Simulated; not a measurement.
One start relaxed at several levels (unnamed code in def2-TZVP; correlated levels with the program's default frozen cores; PBE unrestricted, r2SCAN unrestricted, B3LYP (VWN5) unrestricted, PBE0 unrestricted, CCSD(T) unrestricted): BF, multiplicity 1.

```xyz
2

B     -0.3219    -0.2673    -0.4382
F      0.3219     0.2673     0.4382
```
Charge 0, spin multiplicity 1.

CCSD(T) started from a stationary point reached with PBE0/def2-TZVP. Bonds are judged by distance (1.2 times the sum of covalent radii, 1.32 for bridging hydrogen, 1.5 where pieces are held stiffly; atoms across a flat four-ring of two O, N, S or halogen bridges, and doubly bridged s-block atoms, are not joined).

```
level         first stationary point  lowering from it (kcal/mol)  final structure  point group  B–F bonds (Å)  lowest mode (cm⁻¹)  rough cost (core-s, shared machine)
------------  ----------------------  ---------------------------  ---------------  -----------  -------------  ------------------  -----------------------------------
PBE                          minimum                          0.0       same bonds          C∞v          1.276                1363                                   10
r2SCAN                       minimum                          0.0       same bonds          C∞v          1.267                1408                                   20
B3LYP (VWN5)                 minimum                          0.0       same bonds          C∞v          1.265                1411                                   10
PBE0                         minimum                          0.0       same bonds          C∞v          1.263                1424                                   10
CCSD(T)                      minimum                          0.0       same bonds          C∞v              ?                   ?       200 (from a pre-relaxed start)
```

Problem. Estimate the withheld CCSD(T) entries.

Solution. 
- CCSD(T), B–F bonds (Å): 1.273
- CCSD(T), lowest mode (cm⁻¹): 1404

No other multiplicity that converged ends lower.
PBE, r2SCAN, B3LYP (VWN5), PBE0: At the end point <S²> = 0.00.
CCSD(T): At the end point <S²> of the reference = 0.00.
